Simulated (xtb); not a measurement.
# GFN2-xTB run of C3H5OS+ (SMILES CCSC#[O+])

Aim: the vertical ionisation energy of C3H5OS+ at GFN2-xTB, from 2 runs. 

The calculation is run with xtb 6.7.1.

3 further runs of the same task are left out: 3 set aside as unsound or not needed.

**1. The molecule**

C3H5OS+: 10 atoms, total charge +1, spin state singlet. SMILES: `CCSC#[O+]`. The shape is that of a GFN2-xTB optimisation. This is one conformer, not always the lowest.

Bond lengths: C1–C2 1.499 Å, C2–S3 1.904 Å, S3–C4 1.596 Å, C4–O5 1.133 Å, C1–H6 1.092 Å, C1–H7 1.087 Å, C1–H8 1.087 Å, C2–H9 1.088 Å, C2–H10 1.091 Å. Some angles: C1–C2–S3 111.8°, C2–S3–C4 98.9°, S3–C4–O5 178.2°, C1–C2–H9 113.9°, C1–C2–H10 112.3°, S3–C2–H9 106.9°, S3–C2–H10 100.9°, C2–C1–H6 107.3°, C2–C1–H7 112.2°, C2–C1–H8 112.7°.

**2. Energy and forces at GFN2-xTB**

The input, detailed.inp:

```
$chrg 1
$spin 0
$end
```

The input, struc.xyz:

```xyz
10

C     -0.393430    -1.025310     0.543240
C      0.536960     0.148410     0.595800
S      1.211200     0.593730    -1.128730
C     -0.062430     1.369400    -1.698480
O     -0.947420     1.930390    -2.130100
H     -0.631590    -1.296660     1.573430
H      0.067340    -1.893450     0.078220
H     -1.328500    -0.797730     0.037470
H      0.085780     1.050830     1.002580
H      1.462100    -0.079610     1.126580
```

On the command line:

```sh
$ xtb struc.xyz --grad --gfn2 --json --input detailed.inp --parallel 1 > struc.out 2> xtb.err
```

Standard output (excerpt; [...] marks lines left out):

```text
* xtb version 6.7.1
[...]
          :  # basis functions                  31          :
[...]
          :  # electrons                        28          :
[...]
          :  Hamiltonian                  GFN2-xTB          :
[...]
          :  net charge                          1          :
          :  unpaired electrons                  0          :
[...]
   *** convergence criteria satisfied after 11 iterations ***
[...]
         ::                     SUMMARY                     ::
         :::::::::::::::::::::::::::::::::::::::::::::::::::::
         :: total energy             -15.781604764200 Eh    ::
         :: gradient norm              0.000269039807 Eh/a0 ::
         :: HOMO-LUMO gap              2.876462670267 eV    ::
         ::.................................................::
         :: SCC energy               -15.986603082448 Eh    ::
         :: -> isotropic ES            0.119451477965 Eh    ::
         :: -> anisotropic ES         -0.006445743636 Eh    ::
         :: -> anisotropic XC          0.007882991063 Eh    ::
         :: -> dispersion             -0.005029682302 Eh    ::
         :: repulsion energy           0.204998318248 Eh    ::
         :: add. restraining           0.000000000000 Eh    ::
         :: total charge               1.000000000000 e     ::
         :::::::::::::::::::::::::::::::::::::::::::::::::::::
[...]
        14        2.0000           -0.6401947             -17.4206 (HOMO)
        15                         -0.5344867             -14.5441 (LUMO)
[...]
     #   Z          covCN         q      C6AA      α(0)
     1   6 C        3.769    -0.136    23.162     6.859
     2   6 C        3.783    -0.035    21.224     6.563
     3  16 S        1.955     0.310   129.059    19.121
     4   6 C        1.832     0.281    24.751     8.038
     5   8 O        0.860     0.012    14.945     5.183
     6   1 H        0.924     0.130     1.533     1.936
     7   1 H        0.925     0.099     1.795     2.095
     8   1 H        0.925     0.085     1.930     2.172
     9   1 H        0.925     0.118     1.633     1.999
    10   1 H        0.925     0.137     1.484     1.905
[...]
     #   Z sym  total        # sym  WBO       # sym  WBO       # sym  WBO
 ---------------------------------------------------------------------------
     1   6 C    3.971 --     2 C    1.056     8 H    0.977     7 H    0.972
                             6 H    0.925
     2   6 C    3.880 --     1 C    1.056     9 H    0.963    10 H    0.946
                             3 S    0.791
     3  16 S    2.719 --     4 C    1.569     2 C    0.791     5 O    0.293
     4   6 C    3.918 --     5 O    2.267     3 S    1.569
     5   8 O    2.636 --     4 C    2.267     3 S    0.293
     6   1 H    0.983 --     1 C    0.925
     7   1 H    0.990 --     1 C    0.972
     8   1 H    0.993 --     1 C    0.977
     9   1 H    0.986 --     2 C    0.963
    10   1 H    0.981 --     2 C    0.946
 ---------------------------------------------------------------------------
[...]
molecular dipole:
                 x           y           z       tot (Debye)
 q only:        0.760       0.787      -0.871
   full:        0.808       0.872      -0.876       3.751
molecular quadrupole (traceless):
[...]
          | TOTAL ENERGY              -15.781604764200 Eh   |
          | GRADIENT NORM               0.000269039807 Eh/α |
          | HOMO-LUMO GAP               2.876462670267 eV   |
           -------------------------------------------------
[...]
```

Standard error:

```text
normal termination of xtb
```

Wall time 0.043 s (1 thread of Intel Xeon Platinum 8488C (Sapphire Rapids), shared host).

**3. Doublet [C3H5OS]2+ at the same level**

The input, detailed.inp:

```
$chrg 2
$spin 1
$end
```

The input, geom.xyz:

```xyz
10

C     -0.39343000    -1.02531000     0.54324000
C      0.53696000     0.14841000     0.59580000
S      1.21120000     0.59373000    -1.12873000
C     -0.06243000     1.36940000    -1.69848000
O     -0.94742000     1.93039000    -2.13010000
H     -0.63159000    -1.29666000     1.57343000
H      0.06734000    -1.89345000     0.07822000
H     -1.32850000    -0.79773000     0.03747000
H      0.08578000     1.05083000     1.00258000
H      1.46210000    -0.07961000     1.12658000
```

On the command line:

```sh
$ xtb geom.xyz --input detailed.inp --grad --json --gfn 2 | tee geom.out
```

Standard output (excerpt; [...] marks lines left out):

```text
* xtb version 6.7.1
[...]
          :  # basis functions                  31          :
[...]
          :  # electrons                        27          :
[...]
          :  Hamiltonian                  GFN2-xTB          :
[...]
          :  net charge                          2          :
          :  unpaired electrons                  1          :
[...]
   *** convergence criteria satisfied after 19 iterations ***
[...]
         ::                     SUMMARY                     ::
         :::::::::::::::::::::::::::::::::::::::::::::::::::::
         :: total energy             -15.036458381938 Eh    ::
         :: gradient norm              0.080794428258 Eh/a0 ::
         :: HOMO-LUMO gap              3.094227583255 eV    ::
         ::.................................................::
         :: SCC energy               -15.241456700185 Eh    ::
         :: -> isotropic ES            0.417444969668 Eh    ::
         :: -> anisotropic ES         -0.024899292051 Eh    ::
         :: -> anisotropic XC          0.008232116837 Eh    ::
         :: -> dispersion             -0.004334523664 Eh    ::
         :: repulsion energy           0.204998318248 Eh    ::
         :: add. restraining           0.000000000000 Eh    ::
         :: total charge               2.000000000004 e     ::
         :::::::::::::::::::::::::::::::::::::::::::::::::::::
[...]
        14        1.1795           -0.8488065             -23.0972 (HOMO)
        15                         -0.7350957             -20.0030 (LUMO)
[...]
     #   Z          covCN         q      C6AA      α(0)
     1   6 C        3.769    -0.137    23.169     6.860
     2   6 C        3.783    -0.087    22.171     6.707
     3  16 S        1.955     0.685   116.197    18.143
     4   6 C        1.832     0.253    25.318     8.129
     5   8 O        0.860     0.158    13.155     4.863
     6   1 H        0.924     0.242     0.911     1.492
     7   1 H        0.925     0.226     0.977     1.546
     8   1 H        0.925     0.211     1.046     1.599
     9   1 H        0.925     0.226     0.977     1.546
    10   1 H        0.925     0.223     0.988     1.554
[...]
          | TOTAL ENERGY              -15.036458381938 Eh   |
          | GRADIENT NORM               0.080794428258 Eh/α |
          | HOMO-LUMO GAP               3.094227583255 eV   |
           -------------------------------------------------
[...]
```

Standard error:

```text
normal termination of xtb
```

Wall time 0.047 s (1 thread of Intel Xeon Platinum 8488C (Sapphire Rapids), shared host).

**4. Outcome**

Level: GFN2-xTB.

```
                                            quantity          value
                       singlet C3H5OS+: total energy   -15.78160 Eh
                        singlet C3H5OS+: HOMO energy      -17.42 eV
                        singlet C3H5OS+: LUMO energy      -14.54 eV
                      singlet C3H5OS+: HOMO–LUMO gap        2.88 eV
                  singlet C3H5OS+: dispersion energy  -13.21 kJ/mol
           singlet C3H5OS+: largest force on an atom     0.010 eV/Å
     singlet C3H5OS+: mean polarisability (D4 model)     55.9 bohr³
                    doublet [C3H5OS]2+: total energy   -15.03646 Eh
     doublet [C3H5OS]2+: HOMO energy (partly filled)      -23.10 eV
                     doublet [C3H5OS]2+: LUMO energy      -20.00 eV
               doublet [C3H5OS]2+: dispersion energy  -11.38 kJ/mol
        doublet [C3H5OS]2+: largest force on an atom     3.002 eV/Å
  doublet [C3H5OS]2+: mean polarisability (D4 model)     52.4 bohr³
vertical ionisation energy (to the doublet dication)      20.276 eV
```

Removing an electron at fixed nuclei costs 20.28 eV (468 kcal/mol). No empirical shift is applied, and without it xTB methods put this difference several eV too high. Mulliken charges (singlet C3H5OS+) run from -0.14 on C1 to +0.31 on S3. Mulliken charges (doublet [C3H5OS]2+) run from -0.14 on C1 to +0.69 on S3.
